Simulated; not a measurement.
# H2S ··· CS2

The pair of H2S (SMILES S, atoms 1–3) and CS2 (SMILES S=C=S, atoms 4–6), both closed shells, in one local arrangement (a lower one may exist), relaxed at PBE0-D4/def2-TZVP:

S1  (-0.448, -0.147, -2.212)
H2  (0.217, 0.896, -1.694)
H3  (-0.045, -0.960, -1.224)
S4  (-0.777, 1.350, 1.760)
C5  (0.092, 0.072, 1.713)
S6  (0.961, -1.210, 1.657)
(Å)

Computed with an electronic-structure code (basis: def2-TZVPPD, with def2-QZVPPD for the basis limit); correlated methods freeze the cores. B3LYP uses VWN-RPA correlation. Extrapolation: Hartree–Fock as exp(−7.88 √X), correlation as X^−2.97. Interaction energies count from these two fragments, frozen as in the pair, with the counterpoise correction; negative means bound.

**Question.** What is the interaction energy by CCSD(T) at an estimated basis limit (MP2 extrapolated from triple and quadruple zeta, plus CCSD(T) − MP2 in triple zeta)? (An estimate is asked for; the value comes from the calculation.)

**Answer.** The calculation gives: -5.9 kJ/mol. Hartree–Fock alone gives 4.0 kJ/mol at the basis limit, so without correlation the pair would not bind at this distance. It counts from the two fragments frozen as in the pair.

The same quantity by other methods in triple zeta, and each one's difference from that estimate:
| method | E_int (kJ/mol) | difference |
| --- | --- | --- |
| PBE-D4 | -6.8 | -0.8 |
| revPBE-D4 | -6.0 | -0.1 |
| BLYP-D4 | -5.8 | 0.1 |
| r2SCAN-D4 | -5.1 | 0.8 |
| B97M-V | -5.0 | 1.0 |
| PBE0-D4 | -6.2 | -0.3 |
| B3LYP-D4 | -6.1 | -0.1 |
| HSE06-D4 | -6.2 | -0.3 |
| wB97X-V | -5.0 | 0.9 |
| wB97M-V | -5.0 | 1.0 |
| B2PLYP | -1.2 | 4.8 |
| HF | 4.1 | 10.0 |
| MP2 | -6.4 | -0.5 |
| CCSD | -2.9 | 3.0 |
| CCSD(T) | -4.4 | 1.5 |
Differences are method less estimate.

**Question.** Which atoms make the shortest contact between the fragments?

**Answer.** H3 and S6, 3.06 Å apart.

Basis-set superposition shift (counterpoise-corrected less uncorrected): CCSD(T) 1.8; MP2 1.7; HF 0.2; PBE0-D4 0.2; wB97M-V 0.2 kJ/mol.

T1 diagnostic: at most 0.021.

For scale, one of the runs: CCSD(T)/def2-TZVPPD, 224 basis functions, launched by `dft run in.yaml --threads 4 --pin off --events-out ev --progress --plain --max-ram 9574MiB`. Hardware: 4 CPU threads of an Intel Xeon, shared host. Wall time 31 s; peak host memory 3.2 GiB.
